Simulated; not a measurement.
**1T (CdI2-type) TaS2 (undistorted form, which takes a superstructure on cooling)**

Level of theory: r²SCAN (PAW).

Numerical settings: plane-wave cutoff 500 eV, 12×12×6 k mesh (along the axes of the cell as run), Fermi–Dirac smearing 0.05 eV, scalar-relativistic PAW data made under PBE.

Cell (relaxed at this level):

```xyz
3
Lattice="1.6916 -2.9300 0.0000 1.6916 2.9300 0.0000 0.0000 0.0000 6.1936" Properties=species:S:1:pos:R:3 pbc="T T T"
Ta     0.0000     0.0000     0.0000
S      1.6916     0.9767     1.5129
S      1.6916    -0.9767     4.6807
```

For 1T (CdI2-type) TaS2 (undistorted form, which takes a superstructure on cooling), the equilibrium volume per atom is 20.46 Å³/atom and the lattice parameter a is 3.383 Å. The lattice parameter c is 6.194 Å.

Note: the cell comes from a level without a dispersion term, which matters for the spacing of layers, chains or molecules; the volume lies 8 % above that of the published cell; the cell has widely spaced layers and the level no dispersion term, so their spacing and the moduli can rest on weak binding.

Spin–orbit coupling is not included.

Computed values are for the static lattice.
